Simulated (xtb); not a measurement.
A geometry relaxed with GFN2-xTB run with xtb 6.7.1, charge 0, multiplicity 2:

```xyz
5

C     -0.1471     0.0028     0.0000
S      1.6448    -0.0313    -0.0001
H     -0.5150    -0.8139    -0.6160
H     -0.5015    -0.1122     1.0213
H     -0.4812     0.9546    -0.4052
```

Task: Write the SMILES and the bond lengths and angles.

Result: `C[S]`
Bonded distances (Å): C1–S2 1.792, C1–H3 1.087, C1–H4 1.087, C1–H5 1.087. Bond angles (°): S2–C1–H3 108.9, S2–C1–H4 108.9, S2–C1–H5 108.9, H3–C1–H4 110.0, H3–C1–H5 110.0, H4–C1–H5 110.0.
